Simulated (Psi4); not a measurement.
**UB3LYP/def2-TZVP (sweep point 3) run of C2HO (ethynyloxy radical)**

What is the vertical electron affinity of C2HO (ethynyloxy radical) at UB3LYP/def2-TZVP (sweep point 3)? 

The calculation is run with Psi4 1.11.

### Step 1. The structure to begin with

The species is C2HO (4 atoms), meant as a doublet with charge 0. As SMILES, `C#C[O]`. The coordinates come from a PBE0-D4/def2-TZVP relaxation.

Bond lengths: C1–C2 1.288 Å, C2–O3 1.167 Å, C1–H4 1.072 Å. Angles: C1–C2–O3 170.9°, C2–C1–H4 137.7°.

### Step 2. The energy at UB3LYP/def2-TZVP (sweep point 3)

File job.dat:

```
memory 1600 MB

molecule system {
  0 2
  C     -0.562500     0.217400    -0.417800
  C      0.342300    -0.396600     0.262400
  O      1.068800    -1.106500     0.836800
  H     -0.793100     1.225500    -0.701600
  symmetry c1
}

set globals {
  basis def2-TZVP
  reference uks
  puream true
  scf_type pk
  dft_radial_points 99
  dft_spherical_points 590
  maxiter 150
}

energy_value, wavefunction = energy('b3lyp', return_wfn=True)
```

Launch:

```
$ psi4 job.dat job.out -n 1
```

job.out:

```text
[...]
  Running in c1 symmetry.
[...]
  Nuclear repulsion =   52.604309608544852
[...]
  Multiplicity = 2
[...]
  Nalpha       = 11
  Nbeta        = 10
[...]
    Number of basis functions: 99
[...]
   @UKS iter   1:  -151.84693446972167   -4.24456e-01   5.70914e-03 DIIS/ADIIS
[...]
   @UKS iter  10:  -151.99212564793464   -4.13261e-08   3.94449e-07 DIIS
[...]
   @S^2 Observed:                7.576441696E-01
[...]
    Orbital Energies [Eh]
    ---------------------
    Alpha Occupied:
       1A    -19.211613     2A    -10.300239     3A    -10.227727
       4A     -1.137964     5A     -0.800796     6A     -0.561635
       7A     -0.521355     8A     -0.488925     9A     -0.465629
      10A     -0.301410    11A     -0.281970
    Alpha Virtual:
      12A     -0.002582    13A      0.026838    14A      0.046423
      15A      0.101678    16A      0.177650    17A      0.186872
      18A      0.198376    19A      0.249918    20A      0.265129
      21A      0.270964    22A      0.325155    23A      0.368441
      24A      0.450724    25A      0.496223    26A      0.514663
[...]
  @UKS Final Energy:  -151.99212564793464
   => Energetics <=
    Nuclear Repulsion Energy =             52.6043096085448525
    One-Electron Energy =                -309.5675976520104200
    Two-Electron Energy =                 120.9182238788263248
    DFT Exchange-Correlation Energy =     -15.9470614832953750
    Empirical Dispersion Energy =           0.0000000000000000
    VV10 Nonlocal Energy =                  0.0000000000000000
    Total Energy =                       -151.9921256479346425
[...]
 Multipole Moments:
 ------------------------------------------------------------------------------------
     Multipole            Electronic (a.u.)      Nuclear  (a.u.)        Total (a.u.)
 ------------------------------------------------------------------------------------
 L = 1.  Multiply by 2.5417464519 to convert [e a0] to [Debye]
 Dipole X            :          0.9494682           -1.0521430           -0.1026748
 Dipole Y            :         -0.9315806            1.5713089            0.6397283
 Dipole Z            :          0.7510185           -0.9021909           -0.1511724
 Magnitude           :                                                    0.6653176
[...]
```

Wall time 13 s (1 thread of Intel Xeon Platinum 8488C (Sapphire Rapids), shared host); peak memory 0.68 GiB.

### Step 3. The singlet anion

File calc.dat:

```
memory 1600 mb

molecule system {
  -1 1
  C     -0.562500     0.217400    -0.417800
  C      0.342300    -0.396600     0.262400
  O      1.068800    -1.106500     0.836800
  H     -0.793100     1.225500    -0.701600
  symmetry c1
}

set {
  basis                def2-TZVP
  reference            rks
  puream               true
  scf_type             pk
  dft_radial_points    99
  dft_spherical_points 590
}

result, w = energy('b3lyp', return_wfn=True)
```

Launch:

```
$ psi4 -i calc.dat -o calc.out -n 1
```

calc.out:

```text
[...]
  Running in c1 symmetry.
[...]
  Nuclear repulsion =   52.604309608544852
[...]
  Multiplicity = 1
[...]
  Nalpha       = 11
  Nbeta        = 11
[...]
    Number of basis functions: 99
[...]
   @RKS iter   1:  -151.69056119842190   -2.68083e-01   8.78371e-03 ADIIS/DIIS
[...]
   @RKS iter   9:  -152.06581585143417   -1.20835e-08   2.52657e-07 DIIS
[...]
    Orbital Energies [Eh]
    ---------------------
    Doubly Occupied:
       1A    -18.897670     2A     -9.998220     3A     -9.896769
       4A     -0.840599     5A     -0.475112     6A     -0.273444
       7A     -0.231789     8A     -0.185519     9A     -0.181818
      10A      0.012578    11A      0.024380
[...]
  @RKS Final Energy:  -152.06581585143417
   => Energetics <=
    Nuclear Repulsion Energy =             52.6043096085448525
    One-Electron Energy =                -315.8157331828302858
    Two-Electron Energy =                 127.3294150937082208
    DFT Exchange-Correlation Energy =     -16.1838073708569503
    Empirical Dispersion Energy =           0.0000000000000000
    VV10 Nonlocal Energy =                  0.0000000000000000
    Total Energy =                       -152.0658158514341665
[...]
 Multipole Moments:
 ------------------------------------------------------------------------------------
     Multipole            Electronic (a.u.)      Nuclear  (a.u.)        Total (a.u.)
 ------------------------------------------------------------------------------------
 L = 1.  Multiply by 2.5417464519 to convert [e a0] to [Debye]
 Dipole X            :          1.6837398           -1.0521430            0.6315968
 Dipole Y            :         -1.5297433            1.5713089            0.0415655
 Dipole Z            :          1.3160506           -0.9021909            0.4138597
 Magnitude           :                                                    0.7562552
[...]
```

Wall time 8.7 s (1 thread of Intel Xeon Platinum 8488C (Sapphire Rapids), shared host); peak memory 0.68 GiB.

### Step 4. Outcome

Level: UB3LYP/def2-TZVP (sweep point 3).

| quantity | value |
| --- | --- |
| doublet C2HO: total energy | -151.99213 Eh |
| doublet C2HO: dipole moment | 1.69 D |
| doublet C2HO: HOMO energy (highest over α and β) | -7.30 eV |
| doublet C2HO: LUMO energy (lowest over α and β) | -4.71 eV |
| doublet C2HO: ⟨S²⟩ | 0.758 |
| singlet anion: total energy | -152.06582 Eh |
| singlet anion: HOMO energy | 0.66 eV |
| singlet anion: LUMO energy | 6.93 eV |
| singlet anion: HOMO–LUMO gap (to an unbound level, set by the basis) | 6.27 eV |
| vertical electron affinity (to the singlet anion) | 2.005 eV |

**Reading.** At fixed nuclei the extra electron is bound by 2.01 eV (193 kJ/mol). The HOMO (singlet anion) lies at positive energy, 0.66 eV; only total energies tell whether the electron is bound.
